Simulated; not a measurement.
A run for the program: U-r2SCAN/cc-pVTZ on H2O (SMILES O), a point of a bond scan (R = 1.300 Å).

Input:
```yaml
crystal:
  periodic: [false, false, false]
  atoms:
    - {symbol: O, position_ang: [-0.00055017, 0.11688585, 0.00000000]}
    - {symbol: H, position_ang: [-1.02959612, -0.67695474, 0.00000000]}
    - {symbol: H, position_ang: [0.76720777, -0.46394262, 0.00000000]}
basis:
  gaussian:
    orbitals: cc-pVTZ
hamiltonian:
  xc: {name: r2SCAN}
magnetization: {spin_polarized: true, initial_magnetization: 0}
```

It printed:

```
Functional definition: r2SCAN
[...]
integrals: 0.01 GiB planned
287 factors; their error is unknown
mean field: 0.12 GiB planned
mean field evaluation 1: about -2072.8896 eV, gradient 3.8e1 eV
mean field evaluation 2: about -2055.7206 eV, gradient 7.3e1 eV
mean field evaluation 4: about -2077.9058 eV, gradient 1.5e0 eV
mean field evaluation 8: about -2077.9086 eV, gradient 3.0e-2 eV
mean field -2077.90859825 eV, -76.3617325287 hartree, gradient 5.9e-6 eV, S^2 0.000000; 0 other end points of the search recorded, 0 dependent functions left out
reference -2077.90860508 eV, -76.3617327797 hartree; 5, 5 occupied and 53, 53 virtual orbitals, 287 factors
Total energy: -2077.90860508 eV, -76.3617327797 hartree
```

The run converged.

Cost: around 1.1 core-seconds (rough).
